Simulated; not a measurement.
# Nudged elastic band run: C$_{2}$H$_{3}$ClO

Input file:

```yaml
crystal:
  periodic: [false, false, false]
  atoms:
    - { symbol: Cl, position_ang: [-2.039137, 0.544294, -0.034225] }
    - { symbol: C, position_ang: [-0.394178, 0.139653, -0.520428] }
    - { symbol: C, position_ang: [0.621981, -0.136739, 0.48764] }
    - { symbol: O, position_ang: [0.029307, -1.15314, -0.310827] }
    - { symbol: H, position_ang: [-0.156846, 0.592043, -1.490246] }
    - { symbol: H, position_ang: [0.321929, -0.13033, 1.542091] }
    - { symbol: H, position_ang: [1.678144, 0.076219, 0.280394] }
basis:
  gaussian: { orbitals: def2-SVP }
hamiltonian:
  xc: pbe0
  dispersion: d4
neb:
  order_check: false
  images: 5
  f_tol: 0.05
  max_iterations: 60
  final_atoms:
    - { symbol: Cl, position_ang: [-1.81333978, 1.26461741, 0.8623427] }
    - { symbol: C, position_ang: [-0.91127076, 0.51404903, -0.37075993] }
    - { symbol: C, position_ang: [0.26710354, -0.16393552, 0.17965531] }
    - { symbol: O, position_ang: [0.91253331, -0.99732187, -0.71620777] }
    - { symbol: H, position_ang: [0.620022, -0.73406102, -1.59947711] }
    - { symbol: H, position_ang: [0.10223059, -0.68856521, 1.14140854] }
    - { symbol: H, position_ang: [0.8839211, 0.73721718, 0.45743726] }
  initial_path:
    images:
      - { positions_ang: [[-2.039137, 0.544294, -0.034225], [-0.394178, 0.139653, -0.520428], [0.621981, -0.136739, 0.48764], [0.029307, -1.15314, -0.310827], [-0.156846, 0.592043, -1.490246], [0.321929, -0.13033, 1.542091], [1.678144, 0.076219, 0.280394]] }
      - { positions_ang: [[-2.03620599, 0.5790601, 0.02547048], [-0.41697049, 0.23997133, -0.49296475], [0.5984611, -0.12658429, 0.48305185], [0.05399393, -1.06192757, -0.40018006], [-0.11513431, 0.37895963, -1.50302799], [0.31510976, -0.20756775, 1.52838462], [1.661946, 0.13008855, 0.31366486]] }
      - { positions_ang: [[-2.03327498, 0.61382619, 0.08516595], [-0.43976297, 0.34028965, -0.4655015], [0.5749412, -0.11642958, 0.4784637], [0.07868087, -0.97071514, -0.48953313], [-0.07342263, 0.16587627, -1.51580998], [0.30829052, -0.28480549, 1.51467824], [1.645748, 0.18395811, 0.34693572]] }
      - { positions_ang: [[-2.03034398, 0.64859229, 0.14486143], [-0.46255546, 0.44060798, -0.43803826], [0.5514213, -0.10627487, 0.47387555], [0.1033678, -0.87950271, -0.57888619], [-0.03171094, -0.0472071, -1.52859197], [0.30147128, -0.36204324, 1.50097186], [1.62955, 0.23782766, 0.38020658]] }
      - { positions_ang: [[-1.95800924, 0.853934, 0.38402185], [-0.61212723, 0.46508833, -0.41561215], [0.45664871, -0.12549509, 0.37580213], [0.37308964, -0.91877577, -0.62466005], [0.18553337, -0.27615841, -1.55222035], [0.23505772, -0.4708839, 1.38111742], [1.38100703, 0.40429083, 0.40595014]] }
      - { positions_ang: [[-1.88567451, 1.0592757, 0.62318227], [-0.76169899, 0.48956868, -0.39318604], [0.36187612, -0.1447153, 0.27772872], [0.64281147, -0.95804882, -0.67043391], [0.40277769, -0.50510971, -1.57584873], [0.16864415, -0.57972455, 1.26126298], [1.13246407, 0.57075401, 0.4316937]] }
      - { positions_ang: [[-1.81333978, 1.26461741, 0.8623427], [-0.91127076, 0.51404903, -0.37075993], [0.26710354, -0.16393552, 0.17965531], [0.91253331, -0.99732187, -0.71620777], [0.620022, -0.73406102, -1.59947711], [0.10223059, -0.68856521, 1.14140854], [0.8839211, 0.73721718, 0.45743726]] }
```

Run as:

```bash
$ dft run input.yaml --threads 1 --pin off --max-ram 2048MiB --backend cpu --events-out ev --progress --plain --runs-dir out
```

Output, in part (warnings, iteration lines, the closing report on the highest movable image, with atoms numbered from 0):

```
NEB end point (image 0): max|allowed force component| = 9.525e-3 eV/Å (the criterion of neb.relax_end_points is 1.000e-2)
NEB end point (image 6): max|allowed force component| = 1.557e-2 eV/Å (the criterion of neb.relax_end_points is 1.000e-2)
NEB iter   1: max|band force component| = 7.805e0 eV/Å  barrier→ = 4.6677 eV  barrier← = 2.2597 eV  Δτ_max = 0.1979 Å  (186 SCF iters)
NEB iter   2: max|band force component| = 4.278e0 eV/Å  barrier→ = 3.4100 eV  barrier← = 1.0021 eV  Δτ_max = 0.1954 Å  (155 SCF iters)
NEB iter   3: max|band force component| = 2.596e0 eV/Å  barrier→ = 3.7152 eV  barrier← = 1.3073 eV  Δτ_max = 0.1218 Å  (165 SCF iters)
NEB iter   4: max|band force component| = 1.409e0 eV/Å  barrier→ = 3.3872 eV  barrier← = 0.9793 eV  Δτ_max = 0.1927 Å  (156 SCF iters)
NEB iter   5: max|band force component| = 1.763e0 eV/Å  barrier→ = 3.1013 eV  barrier← = 0.6934 eV  Δτ_max = 0.0909 Å  (161 SCF iters)
NEB iter   6: max|band force component| = 9.426e-1 eV/Å  barrier→ = 2.9333 eV  barrier← = 0.5253 eV  Δτ_max = 0.0851 Å  (160 SCF iters)
NEB iter   7: max|band force component| = 5.778e-1 eV/Å  barrier→ = 2.8157 eV  barrier← = 0.4077 eV  CI = image 3  Δτ_max = 0.1005 Å  (157 SCF iters)
NEB iter   8: max|band force component| = 1.037e0 eV/Å  barrier→ = 2.9424 eV  barrier← = 0.5344 eV  CI = image 3  Δτ_max = 0.0500 Å  (156 SCF iters)
NEB iter   9: max|band force component| = 7.516e-1 eV/Å  barrier→ = 2.9777 eV  barrier← = 0.5697 eV  CI = image 3  Δτ_max = 0.1005 Å  (155 SCF iters)
NEB iter  10: max|band force component| = 7.351e-1 eV/Å  barrier→ = 3.0627 eV  barrier← = 0.6547 eV  CI = image 3  Δτ_max = 0.0941 Å  (156 SCF iters)
NEB iter  11: max|band force component| = 5.344e-1 eV/Å  barrier→ = 3.0553 eV  barrier← = 0.6473 eV  CI = image 3  Δτ_max = 0.0430 Å  (155 SCF iters)
NEB iter  12: max|band force component| = 1.208e-1 eV/Å  barrier→ = 3.0618 eV  barrier← = 0.6538 eV  CI = image 3  Δτ_max = 0.0151 Å  (155 SCF iters)
NEB iter  13: max|band force component| = 7.350e-2 eV/Å  barrier→ = 3.0609 eV  barrier← = 0.6529 eV  CI = image 3  Δτ_max = 0.0064 Å  (134 SCF iters)
NEB iter  14: max|band force component| = 4.264e-2 eV/Å  barrier→ = 3.0605 eV  barrier← = 0.6525 eV  CI = image 3  Δτ_max = 0.0000 Å  (259 SCF iters)
Total energy: -16672.40163131 eV, -612.6994589910 hartree
Atom 0 at    -2.042401     0.672416     0.204201 Å, force     0.025960     0.001378    -0.011787 eV/Å
Atom 1 at    -0.441609     0.664815    -0.428288 Å, force    -0.045729     0.032907     0.015772 eV/Å
Atom 2 at     0.548839    -0.066145     0.401172 Å, force     0.003840    -0.020939    -0.004030 eV/Å
Atom 3 at     0.213642    -1.007373    -0.605539 Å, force     0.015727    -0.027595     0.016801 eV/Å
Atom 4 at    -0.032149    -0.208397    -1.390988 Å, force    -0.001056     0.008082    -0.020602 eV/Å
Atom 5 at     0.223491    -0.409172     1.391611 Å, force     0.004239     0.004554     0.001564 eV/Å
Atom 6 at     1.591387     0.285856     0.382229 Å, force    -0.002981     0.001613     0.002283 eV/Å
Dipole moment:     0.195176     0.030634     0.222028 e Å
```

The forces met the threshold. Neighbouring images differ by up to 1.6 eV, so the band resolves the path poorly. A vibrational analysis at the climbing image gives one clearly imaginary mode, 1263i cm⁻¹: a first-order saddle point. The orbitals stay closed-shell, which can raise the energy where a bond breaks towards radicals; this wasn't checked here.

Final band (atoms are numbered from 1 in the order of the input):

| image | path coordinate (Å) | energy (eV) | C2–O4 (Å) | C2–H5 (Å) | O4–H5 (Å) |
| --- | --- | --- | --- | --- | --- |
| 0 | 0.00 | 0.00 | 1.38 | 1.10 | 2.11 |
| 1 | 0.42 | 0.46 | 1.42 | 1.08 | 1.88 |
| 2 | 0.83 | 2.03 | 1.62 | 1.12 | 1.54 |
| 3 | 1.25 | 3.06 | 1.80 | 1.36 | 1.15 |
| 4 | 1.94 | 2.68 | 2.12 | 2.08 | 0.97 |
| 5 | 2.64 | 2.59 | 2.30 | 2.20 | 0.97 |
| 6 | 3.33 | 2.41 | 2.39 | 2.33 | 0.97 |

Time of the run: 3 min on 1 thread of Arm Neoverse V1, with other jobs on the host, peak memory 0.14 GiB.
